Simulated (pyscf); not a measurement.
Elementary routes open to O=CH–O–SiH₃ + H₂ in the gas phase (singlet surface):
A. O=CH–OH + SiH₄ (O–Si, H–H broken; H–O, H–Si formed; the new O–H is on the oxygen that loses Si)
B. O=CH–OH + SiH₄ (O–Si, H–H broken; H–O, H–Si formed; the new O–H is on the carbonyl oxygen)

Structures and frequencies: ωB97X-D3(BJ)/def2-SVP in PySCF.

### Question
Rank the routes by free-energy barrier at 900 K, lowest first, for ωB97M-D3(BJ)/def2-TZVP energies (ideal gas, 1 atm, RRHO with modes under 100 cm⁻¹ raised to 100, one conformer, R ln 2 for chiral ones without a mode under 150 cm⁻¹).

### Answer
B (71.5 kcal/mol), A (83.8 kcal/mol)

Route B is the fastest of these, ahead of the next by 12.4 kcal/mol. Both routes lead to the same products (ΔG = +12.7 kcal/mol). At 298 K B is still the fastest. Only these routes are compared; each barrier is that of the saddle found, and lower ones may exist.
